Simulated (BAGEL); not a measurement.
# CH5BS (BH2(SMe)): HF/6-31G(d) (density fitting with qzvpp-jkfit, spherical functions)

Aim: the energy change on altering one bond length of CH5BS (BH2(SMe)) at HF/6-31G* (density fitting with qzvpp-jkfit, spherical functions), from 2 runs. 

Program for the calculation: BAGEL 1.2.2.

2 further runs of the same task are left out: 1 that didn't finish, 1 set aside as unsound or not needed. Runs told in other sessions of the task aren't counted.

### Step 1. Starting point

CH5BS has 8 atoms, charge 0, and is taken as a singlet. As SMILES, `[H]B([H])SC`. The shape is that of a GFN2-xTB optimisation.

Bond lengths: B1–S4 1.743 Å, S4–C5 1.831 Å, B1–H2 1.168 Å, B1–H3 1.166 Å, C5–H6 1.084 Å, C5–H7 1.084 Å, C5–H8 1.086 Å. Angles: B1–S4–C5 104.6°, H2–B1–S4 120.5°, H3–B1–S4 116.7°, S4–C5–H6 110.1°, S4–C5–H7 107.5°, S4–C5–H8 108.6°, H2–B1–H3 122.8°, H6–C5–H7 110.4°, H6–C5–H8 110.4°, H7–C5–H8 109.8°.

### Step 2. The energy at HF/6-31G(d) (density fitting with qzvpp-jkfit, spherical functions)

The input, hf.json:

```json
{ "bagel": [

{
  "title": "molecule",
  "basis": "6-31gs.json",
  "df_basis": "qzvpp-jkfit",
  "angstrom": "true",
  "geometry": [
    { "atom": "B", "xyz": [    0.504820,    1.076520,   -1.039970 ] },
    { "atom": "H", "xyz": [    1.392850,    1.121670,   -0.282150 ] },
    { "atom": "H", "xyz": [    0.461190,    1.736030,   -2.001130 ] },
    { "atom": "S", "xyz": [   -0.823740,   -0.020990,   -0.781410 ] },
    { "atom": "C", "xyz": [   -0.431520,   -0.855950,    0.800170 ] },
    { "atom": "H", "xyz": [    0.641880,   -0.891960,    0.946010 ] },
    { "atom": "H", "xyz": [   -0.840650,   -1.858890,    0.749880 ] },
    { "atom": "H", "xyz": [   -0.904820,   -0.306430,    1.608590 ] }
  ]
},
{ "title": "hf" },
{ "title": "print", "file": "orbitals.molden", "orbitals": "true" }

]}
```

The basis set 6-31G* is read from a file made from the Basis Set Exchange's data (not shown).

Command:

```
BAGEL_NUM_THREADS=1 BAGEL hf.json > hf.out
```

Log:

```text
* using 1 threads per process

  ===============================================================
  ===============================================================

  *** Geometry ***

  { "atom" : "B", "xyz" : [      0.953972,      2.034328,     -1.965258 ] },
  { "atom" : "H", "xyz" : [      2.632105,      2.119649,     -0.533186 ] },
  { "atom" : "H", "xyz" : [      0.871523,      3.280621,     -3.781588 ] },
  { "atom" : "S", "xyz" : [     -1.556643,     -0.039665,     -1.476651 ] },
  { "atom" : "C", "xyz" : [     -0.815455,     -1.617511,      1.512102 ] },
  { "atom" : "H", "xyz" : [      1.212977,     -1.685560,      1.787700 ] },
  { "atom" : "H", "xyz" : [     -1.588598,     -3.512793,      1.417068 ] },
  { "atom" : "H", "xyz" : [     -1.709862,     -0.579069,      3.039795 ] },

  Number of auxiliary basis functions:      368

  Since a DF basis is specified, we compute 2- and 3-index integrals:
    o Being stored without compression. Storage requirement is 0.009 GB

  Number of basis functions:       56
  Number of electrons      :       32

    * METHOD: MOLECULE                             0.10

  *** RHF ***

  === Nuclear Repulsion ===
    94.6300015073

      * DIIS with orbital gradients will be used.

  === RHF iteration (6-31gs.json) ===
      0       -462.92884781          0.01245536           0.02
      1       -462.97693703          0.00356414           0.02
      2       -462.98112931          0.00136307           0.02
      3       -462.98176451          0.00022305           0.02
      4       -462.98179420          0.00008862           0.02
      5       -462.98180061          0.00002879           0.02
      6       -462.98180141          0.00000881           0.02
      7       -462.98180148          0.00000233           0.02
      8       -462.98180149          0.00000054           0.02
      9       -462.98180149          0.00000014           0.02
     10       -462.98180149          0.00000004           0.02
     11       -462.98180149          0.00000002           0.02
     12       -462.98180149          0.00000001           0.02
    * SCF iteration converged.

    * Permanent dipole moment:
           (   -0.223702,     0.235699,    -0.570423) a.u.

    * METHOD: HF                                   0.30

    * METHOD: PRINT                                0.01

  ===============================================================
```

Run time: 0.56 s. Hardware: 1 thread of Arm Neoverse V2, shared host; peak memory 0.086 GiB.

### Step 3. The distorted shape

The input, calc.json:

```json
{ "bagel" : [

{
  "title" : "molecule",
  "basis" : "6-31gs.json",
  "df_basis" : "qzvpp-jkfit",
  "angstrom" : "true",
  "geometry" : [
    { "atom" : "B", "xyz" : [       0.387162,       1.326990,      -1.514410 ] },
    { "atom" : "H", "xyz" : [       1.275192,       1.372140,      -0.756590 ] },
    { "atom" : "H", "xyz" : [       0.343532,       1.986500,      -2.475570 ] },
    { "atom" : "S", "xyz" : [      -0.941398,       0.229480,      -1.255850 ] },
    { "atom" : "C", "xyz" : [      -0.431520,      -0.855950,       0.800170 ] },
    { "atom" : "H", "xyz" : [       0.641880,      -0.891960,       0.946010 ] },
    { "atom" : "H", "xyz" : [      -0.840650,      -1.858890,       0.749880 ] },
    { "atom" : "H", "xyz" : [      -0.904820,      -0.306430,       1.608590 ] }
  ]
},

{
  "title" : "hf"
},

{
  "title" : "print",
  "file" : "orbitals.molden",
  "orbitals" : "true"
}

]}
```

The basis set 6-31G* is read from a file made from the Basis Set Exchange's data (not shown).

Command:

```
BAGEL_NUM_THREADS=1 BAGEL calc.json > calc.out
```

Log:

```text
* using 1 threads per process

  ===============================================================
  ===============================================================

  *** Geometry ***

  { "atom" : "B", "xyz" : [      0.731630,      2.507648,     -2.861820 ] },
  { "atom" : "H", "xyz" : [      2.409764,      2.592969,     -1.429748 ] },
  { "atom" : "H", "xyz" : [      0.649181,      3.753941,     -4.678149 ] },
  { "atom" : "S", "xyz" : [     -1.778984,      0.433654,     -2.373213 ] },
  { "atom" : "C", "xyz" : [     -0.815455,     -1.617511,      1.512102 ] },
  { "atom" : "H", "xyz" : [      1.212977,     -1.685560,      1.787700 ] },
  { "atom" : "H", "xyz" : [     -1.588598,     -3.512793,      1.417068 ] },
  { "atom" : "H", "xyz" : [     -1.709862,     -0.579069,      3.039795 ] },

  Number of auxiliary basis functions:      368

  Since a DF basis is specified, we compute 2- and 3-index integrals:
    o Being stored without compression. Storage requirement is 0.009 GB

  Number of basis functions:       56
  Number of electrons      :       32

    * METHOD: MOLECULE                             0.11

  *** RHF ***

  === Nuclear Repulsion ===
    85.0119210432

      * DIIS with orbital gradients will be used.

  === RHF iteration (6-31gs.json) ===
      0       -462.87142394          0.01191668           0.02
      1       -462.91703073          0.00358992           0.02
      2       -462.92121702          0.00163428           0.02
      3       -462.92217206          0.00030194           0.02
      4       -462.92221709          0.00009989           0.02
      5       -462.92222662          0.00002951           0.02
      6       -462.92222747          0.00000898           0.02
      7       -462.92222754          0.00000294           0.02
      8       -462.92222755          0.00000068           0.02
      9       -462.92222755          0.00000021           0.02
     10       -462.92222755          0.00000007           0.02
     11       -462.92222755          0.00000004           0.02
     12       -462.92222755          0.00000001           0.02
     13       -462.92222755          0.00000000           0.02
    * SCF iteration converged.

    * Permanent dipole moment:
           (   -0.299685,     0.395380,    -0.873999) a.u.

    * METHOD: HF                                   0.37

    * METHOD: PRINT                                0.01

  ===============================================================
```

It took 0.64 s on 1 thread of Arm Neoverse V2, shared host; peak memory 0.086 GiB.

### Step 4. What came out

Level: HF/6-31G* (density fitting with qzvpp-jkfit, spherical functions).

```
                                                         quantity          value
                                        first shape: total energy  -462.98180 Eh
                                       first shape: dipole moment         1.67 D
                                         first shape: HOMO energy      -10.32 eV
                                         first shape: LUMO energy        3.01 eV
                                       first shape: HOMO–LUMO gap       13.33 eV
                                    distorted shape: total energy  -462.92223 Eh
                                   distorted shape: dipole moment         2.55 D
                                     distorted shape: HOMO energy      -10.32 eV
                                     distorted shape: LUMO energy        1.98 eV
                                   distorted shape: HOMO–LUMO gap       12.30 eV
energy change with the S4–C5 bond stretched from 1.831 to 2.380 Å       1.621 eV
```

With the S4–C5 bond stretched from 1.831 to 2.380 Å the energy rises by 1.62 eV (156 kJ/mol). The first shape isn't relaxed at this level, so the change isn't measured from a minimum.
